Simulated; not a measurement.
Input file:

```yaml
crystal:
  periodic: [false, false, false]
  atoms:
    - { symbol: S, position_ang: [0.554013, 0.312925, -2.471117] }
    - { symbol: H, position_ang: [-0.225018, -0.693272, -2.049736] }
    - { symbol: H, position_ang: [1.571655, -0.146873, -1.639218] }
    - { symbol: C, position_ang: [-0.052281, -0.793884, 2.91008] }
    - { symbol: O, position_ang: [-0.245699, 0.322481, 3.212612] }
basis:
  gaussian: { orbitals: cc-pVDZ }
hamiltonian:
  xc: pbe
  dispersion: d4
md:
  timestep: 1.0
  n_steps: 166
  ensemble: nve
  temperature: 300.0
  initial_velocities: maxwell_boltzmann
  seed: 3179
scf:
  lower_state_search: "off"
```

Command:

```bash
$ dft run input.yaml --threads 1 --pin off --max-ram 2048MiB --backend cpu --events-out ev --progress --plain --runs-dir out
```

Hardware: 1 thread of AMD EPYC 7B13 (Zen 3) (shared host).

Roughly how long does this run take, and how much memory?

68 s, with a peak of 0.099 GiB, for 167 ionic steps.
